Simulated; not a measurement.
Two isomers of C5H7N: A = `Cc1cc[nH]c1`, B = `Cn1cccc1`.

Gas-phase electronic energies from the program, PBE0-D4/def2-TZVP geometries. CBS: MP2 limit from def2 TZ/QZ plus the TZ coupled-cluster correction, frozen cores. DFT in def2-TZVPP.

**Question.** Which isomer does CCSD(T)/CBS put lower? Give the gap. (An estimate is asked.)

**Answer.** The program gave: A, by 5.9 kcal/mol.

**Question.** Give E(B) − E(A) in kcal/mol with MP2/def2-TZVPP, LDA (SPW92), CCSD(T)/def2-TZVPP, ωB97M-V, CCSD/def2-TZVPP, PBE-D4, PBE0-D4. (Best estimate.)

**Answer.** The program gave: MP2/def2-TZVPP 5.5, LDA (SPW92) 6.1, CCSD(T)/def2-TZVPP 5.6, ωB97M-V 6.1, CCSD/def2-TZVPP 5.7, PBE-D4 6.0, PBE0-D4 6.2. None reverses the order clearly.

**Question.** Does the order hold for the free energy at 298.15 K (harmonic terms from PBE0-D4)? (An estimate is asked.)

**Answer.** The calculation gave: Yes: G(B) − G(A) = +5.8 kcal/mol.

Largest T1 diagnostic: 0.011.

Leaving LDA and LC-ωPBE aside and taking each functional with its dispersion term where it has one, the values, not all of them listed here, spread over 1.3 kcal/mol, from BLYP-D4 to B97M-V.

Wall times of runs on species here (13 atoms): BLYP-D4/def2-TZVPP single point (2 runs), 2.4 to 2.6 s each; CCSD(T)/def2-TZVPP single point (2 runs), 4.8 to 5 min each. They ran on 4 threads of Arm Neoverse V1 or Arm Neoverse V2. The hosts were shared, so the times are rough. The program was a development build.
